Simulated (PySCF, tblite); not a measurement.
# C₅H₁₀O: deprotonation, part 2 of 2

tblite 0.8.0 and PySCF 2.14.0. Atoms count from 0.

## Step 9: Optimising the geometry at PBE0-D3(BJ)/ma-def2-SVP

This step treats C5H9O−, `C/C=C(\[O-])CC`.

What the job is given:

```
{"job": {"xc": "PBE0", "basis": "ma-def2-SVP", "d3": "d3bj", "grid": 1, "kind": "geom"}, "charge": -1, "multiplicity": 1}
C      2.426191    -0.043397     0.376266
C      1.015839     0.259658    -0.030072
C     -0.010014    -0.613013     0.166048
O      0.044867    -1.768346     0.688126
C     -1.410578    -0.110362    -0.288590
C     -2.112788     0.614845     0.854486
H      3.126867    -0.027035    -0.473341
H      2.815777     0.666302     1.122906
H      2.441022    -1.040250     0.813313
H      0.835696     1.226038    -0.492363
H     -1.317048     0.560579    -1.148983
H     -2.009378    -0.976120    -0.587931
H     -3.119526     0.942954     0.574590
H     -1.533152     1.487985     1.151823
H     -2.190214    -0.049231     1.713406
```

What it wrote:

```text
step   0  E = -270.68066379  max force = 0.023737
step   1  E = -270.68354997  max force = 0.003983
step   2  E = -270.68435409  max force = 0.003700
step   3  E = -270.68474918  max force = 0.003396
step   4  E = -270.68494868  max force = 0.001125
step   5  E = -270.68497135  max force = 0.000269
step   6  E = -270.68496889  max force = 0.000496
step   7  E = -270.68497772  max force = 0.000361
optimisation converged
```

Wall time 51 s (1 thread of Arm Neoverse V2, shared host).

The steps of the relaxation:

```
step  energy from step 0 (eV)  largest force component (eV/Å)
   0                   0.0000                          1.2206
   1                  -0.0785                          0.2048
   2                  -0.1004                          0.1903
   3                  -0.1112                          0.1746
   4                  -0.1166                          0.0578
   5                  -0.1172                          0.0138
   6                  -0.1171                          0.0255
   7                  -0.1174                          0.0186
```

Distances of close pairs at the start and the end, largest changes first:

```
  bond  before (Å)  after (Å)  change (Å)
 C1–C2       1.361      1.387      +0.026
 C2–C4       1.556      1.536      -0.020
 C0–H8       1.089      1.104      +0.015
C5–H13       1.089      1.104      +0.014
C5–H14       1.088      1.101      +0.013
C4–H11       1.094      1.107      +0.013
 C0–H7       1.101      1.112      +0.011
 C1–H9       1.086      1.097      +0.010
```

The end geometry stands in the next job.

```
                         at the end point                value
  point group (found at 0.08 Å tolerance)                   C1
rotational constants (GHz, main isotopes)  7.965, 2.042, 1.780
```

## Step 10: Harmonic vibrations (C5H9O−, C/C=C(\[O-])CC, multiplicity 1): PBE0-D3(BJ)/ma-def2-SVP

What the job is given:

```
{"job": {"xc": "PBE0", "basis": "ma-def2-SVP", "d3": "d3bj", "grid": 2, "kind": "hessian"}, "charge": -1, "multiplicity": 1}
C      2.523708    -0.055818     0.310391
C      1.146007     0.320094    -0.133384
C      0.024054    -0.360908     0.316088
O     -0.004946    -1.329122     1.140225
C     -1.336514     0.081569    -0.242828
C     -2.345308     0.360340     0.862574
H      3.226972    -0.229235    -0.531085
H      3.014571     0.694111     0.969183
H      2.457405    -0.992919     0.889363
H      1.018758     1.148853    -0.840215
H     -1.221339     0.961781    -0.900339
H     -1.718189    -0.746323    -0.871494
H     -3.359621     0.558354     0.471655
H     -2.035261     1.231406     1.465448
H     -2.386053    -0.508808     1.537940
```

What it wrote:

```text
coarse grid: 12096 points
cycle   1  E = -270.4470783133  dE =  4.963e-01  |g| = 8.712e-01  |ddm| = 4.314e+00
cycle   2  E = -266.3029719402  dE =  4.144e+00  |g| = 2.923e+00  |ddm| = 9.379e+02
cycle   3  E = -270.5582913289  dE = -4.255e+00  |g| = 5.319e-01  |ddm| = 9.376e+02
cycle   4  E = -270.6232144682  dE = -6.492e-02  |g| = 2.429e-01  |ddm| = 1.501e+00
cycle   5  E = -270.6364782034  dE = -1.326e-02  |g| = 1.083e-01  |ddm| = 8.804e-01
cycle   6  E = -270.6392902545  dE = -2.812e-03  |g| = 3.484e-02  |ddm| = 3.439e-01
cycle   7  E = -270.6395841436  dE = -2.939e-04  |g| = 6.919e-03  |ddm| = 1.072e-01
cycle   8  E = -270.6395947487  dE = -1.061e-05  |g| = 3.397e-03  |ddm| = 3.410e-02
cycle   9  E = -270.6395969879  dE = -2.239e-06  |g| = 8.761e-04  |ddm| = 1.705e-02
final grid: 115600 points
cycle  10  E = -270.6849851669  dE = -1.510e-05  |g| = 1.036e-02  |ddm| = 1.085e-01
cycle  11  E = -270.6849268314  dE =  5.834e-05  |g| = 1.950e-02  |ddm| = 8.240e-02
cycle  12  E = -270.6850080713  dE = -8.124e-05  |g| = 2.479e-03  |ddm| = 7.613e-02
cycle  13  E = -270.6850095786  dE = -1.507e-06  |g| = 1.521e-04  |ddm| = 1.188e-02
cycle  14  E = -270.6850095817  dE = -3.084e-09  |g| = 1.008e-04  |ddm| = 1.009e-03
cycle  15  E = -270.6850095842  dE = -2.513e-09  |g| = 2.369e-05  |ddm| = 2.542e-04
cycle  16  E = -270.6850095843  dE = -1.502e-10  |g| = 5.014e-06  |ddm| = 1.496e-04
cycle  17  E = -270.6850095843  dE = -8.754e-12  |g| = 1.609e-06  |ddm| = 6.262e-05
converged SCF energy = -270.6850095843

mode    cm-1
  1      75.8
  2      83.5
  3     179.5
  4     208.1
  5     258.1
  6     306.6
  7     421.7
  8     567.7
  9     608.9
 10     705.4
 11     789.0
 12     826.5
 13     978.1
 14    1026.3
 15    1031.0
 16    1058.8
 17    1083.4
 18    1116.4
 19    1187.9
 20    1255.5
 21    1313.8
 22    1337.9
 23    1353.3
 24    1432.3
 25    1443.2
 26    1449.1
 27    1457.9
 28    1472.5
 29    1491.9
 30    1649.7
 31    2939.5
 32    2976.6
 33    3008.0
 34    3020.5
 35    3069.2
 36    3099.5
 37    3100.7
 38    3138.1
 39    3151.6
ZPE 333.002  H(298)-E 355.380  G(298)-E 251.341 kJ/mol  S 348.95 J/(mol K)
```

It took 7.5 min on 1 thread of Arm Neoverse V2, shared host; peak memory 2.4 GiB.

Zero-point energy 333.00 kJ/mol (xTB gave 327.75).

## Step 11: Single point (C₅H₉O−, C/C=C(\[O-])CC, multiplicity 1): wB97X-D3(BJ)/ma-def2-TZVP

Geometry: PBE0-D3(BJ)/ma-def2-SVP.

The job, as its differences from that of step 10:

```diff
@@ -1,2 +1,2 @@
-{"job": {"xc": "PBE0", "basis": "ma-def2-SVP", "d3": "d3bj", "grid": 2, "kind": "hessian"}, "charge": -1, "multiplicity": 1}
+{"job": {"kind": "sp", "xc": "wB97X", "basis": "ma-def2-TZVP", "d3": "d3bj", "grid": 2}, "charge": -1, "multiplicity": 1}
 C      2.523708    -0.055818     0.310391
```

What it wrote:

```text
coarse grid: 12096 points
cycle   1  E = -271.2413796561  dE =  7.392e-01  |g| = 8.918e-01  |ddm| = 2.795e+00
cycle   2  E = -271.0257674431  dE =  2.156e-01  |g| = 1.411e+00  |ddm| = 4.169e+02
cycle   3  E = -271.4166478661  dE = -3.909e-01  |g| = 1.182e-01  |ddm| = 4.063e+02
cycle   4  E = -271.4196595741  dE = -3.012e-03  |g| = 6.416e-02  |ddm| = 5.816e+00
cycle   5  E = -271.4207285341  dE = -1.069e-03  |g| = 1.012e-02  |ddm| = 2.499e+00
cycle   6  E = -271.4207933452  dE = -6.481e-05  |g| = 5.220e-03  |ddm| = 9.444e-01
cycle   7  E = -271.4208088175  dE = -1.547e-05  |g| = 1.776e-03  |ddm| = 3.276e-01
cycle   8  E = -271.4208125120  dE = -3.695e-06  |g| = 5.247e-04  |ddm| = 1.508e-01
final grid: 115600 points
cycle   9  E = -271.4072090458  dE = -4.760e-05  |g| = 4.577e-03  |ddm| = 8.623e-02
cycle  10  E = -271.4072079426  dE =  1.103e-06  |g| = 5.402e-03  |ddm| = 1.708e-02
cycle  11  E = -271.4072129394  dE = -4.997e-06  |g| = 5.906e-04  |ddm| = 1.401e-02
cycle  12  E = -271.4072130113  dE = -7.189e-08  |g| = 2.386e-04  |ddm| = 2.137e-03
cycle  13  E = -271.4072130285  dE = -1.717e-08  |g| = 3.556e-05  |ddm| = 2.741e-03
cycle  14  E = -271.4072130300  dE = -1.581e-09  |g| = 1.819e-05  |ddm| = 1.855e-03
converged SCF energy = -271.4072130300
```

Run time: 15 s. Hardware: 1 thread of Arm Neoverse V2, shared host; peak memory 1.2 GiB.

## Step 12: Single point (C₅H₉O radical): wB97X-D3(BJ)/ma-def2-TZVP

Geometry: PBE0-D3(BJ)/ma-def2-SVP, that of another charge or spin state.

The job, as its differences from that of step 11:

```diff
@@ -1,2 +1,2 @@
-{"job": {"kind": "sp", "xc": "wB97X", "basis": "ma-def2-TZVP", "d3": "d3bj", "grid": 2}, "charge": -1, "multiplicity": 1}
+{"job": {"kind": "sp", "xc": "wB97X", "basis": "ma-def2-TZVP", "d3": "d3bj", "grid": 2}, "charge": 0, "multiplicity": 2}
 C      2.523708    -0.055818     0.310391
```

What it wrote:

```text
final grid: 115600 points
cycle   1  E = -271.3243951885  dE = -3.354e-02  |g| = 2.220e-01  |ddm| = 1.384e+00
cycle   2  E = -271.3343190511  dE = -9.924e-03  |g| = 1.725e-01  |ddm| = 3.340e-01
cycle   3  E = -271.3457190532  dE = -1.140e-02  |g| = 3.324e-02  |ddm| = 1.664e-01
cycle   4  E = -271.3462193287  dE = -5.003e-04  |g| = 1.006e-02  |ddm| = 2.970e-02
cycle   5  E = -271.3463975185  dE = -1.782e-04  |g| = 3.949e-03  |ddm| = 4.962e-02
cycle   6  E = -271.3464270949  dE = -2.958e-05  |g| = 1.991e-03  |ddm| = 1.026e-02
cycle   7  E = -271.3464350791  dE = -7.984e-06  |g| = 7.333e-04  |ddm| = 6.109e-03
cycle   8  E = -271.3464368766  dE = -1.797e-06  |g| = 4.254e-04  |ddm| = 3.227e-03
cycle   9  E = -271.3464375675  dE = -6.909e-07  |g| = 2.158e-04  |ddm| = 1.561e-03
cycle  10  E = -271.3464377371  dE = -1.696e-07  |g| = 9.328e-05  |ddm| = 8.610e-04
cycle  11  E = -271.3464377666  dE = -2.954e-08  |g| = 3.348e-05  |ddm| = 4.391e-04
cycle  12  E = -271.3464377693  dE = -2.660e-09  |g| = 1.637e-05  |ddm| = 1.458e-04
converged SCF energy = -271.3464377693
```

It took 30 s on 1 thread of Arm Neoverse V2, shared host; peak memory 1.4 GiB.

## Step 13: Deprotonation: wB97X-D3(BJ)/ma-def2-TZVP

This step combines the energies above: geometries from PBE0-D3(BJ)/ma-def2-SVP, zero-point and thermal terms from PBE0-D3(BJ)/ma-def2-SVP.

What the job is given:

```
{"job": {"kind": "ac", "geom": {"xc": "PBE0", "basis": "ma-def2-SVP", "d3": "d3bj", "grid": 1}, "hess": 1, "level": {"xc": "wB97X", "basis": "ma-def2-TZVP", "d3": "d3bj"}}, "charge": 0, "multiplicity": 1}
C      2.543781    -0.307391     0.205635
C      1.189026    -0.192338    -0.464242
C      0.032555    -0.032753     0.500552
O      0.173135    -0.171786     1.693994
C     -1.309687     0.309810    -0.111462
C     -2.470456     0.238547     0.860631
H      3.339752    -0.452579    -0.539195
H      2.776423     0.597424     0.786107
H      2.564883    -1.153229     0.907093
H      0.968958    -1.090571    -1.070680
H      1.157369     0.644775    -1.183663
H     -1.210227     1.325628    -0.537070
H     -1.467350    -0.345090    -0.986486
H     -3.412157     0.525541     0.370468
H     -2.306828     0.906372     1.718061
H     -2.587830    -0.778303     1.263084
```

Output (the driver's rows laid out field by field):

```text
deprotonation site by site, wB97X-D3(BJ)/ma-def2-TZVP // PBE0-D3(BJ)/ma-def2-SVP

row 1
  formula                 C5H9O
  charge                  -1
  multiplicity            1
  smiles                  C/C=C(\[O-])CC
  kept                    yes
  pieces                  1
  point_group             C1
  atom                    1
  element                 C
  electronic              1589.44
  enthalpy                1557.01
  free_energy             1524.06
  vertical_detachment_ev  1.654
  share_gas               1.0
```

Run time: 18 min. Hardware: 1 thread of Arm Neoverse V2, shared host; peak memory 1.4 GiB.

Energy needed to remove a proton (kJ/mol, gas phase, 298 K for the thermal columns):

```
site         product  electronic  enthalpy  free energy
  C1  C/C=C(\[O-])CC      1589.4    1557.0       1524.1
```

## Step 14: Summary of results

What follows sums up all 2 parts.

| quantity | value |
| --- | --- |
| strongest single infrared mode (GFN2-xTB) | 1779 cm⁻¹, 283 km/mol |
| zero-point energy (GFN2-xTB) | 87.1 kcal/mol |
| point group | C2 |
| rotational constants (main isotopes) | 8.93, 1.96, 1.68 GHz |
| ΔH of deprotonation, C1 (wB97X-D3(BJ)/ma-def2-TZVP) | 1557.0 kJ/mol |

All 42 modes are real, so the xTB geometry is a minimum. The strongest single mode, at 1779 cm⁻¹, moves mainly C2 and O3. Unscaled tight-binding wavenumbers are off by several per cent, some by more. Its intensities can rank the bands wrongly. Relaxing lowered the energy by 0.053 eV in 3 steps; the close pair that moved most is C0–H7, from 1.087 to 1.100 Å (PBE0/ma-def2-SVP). The ΔH of deprotonation at C1 is 1557.0 kJ/mol at wB97X-D3(BJ)/ma-def2-TZVP; zero-point and thermal terms move it by -32.4 kJ/mol from the electronic value.
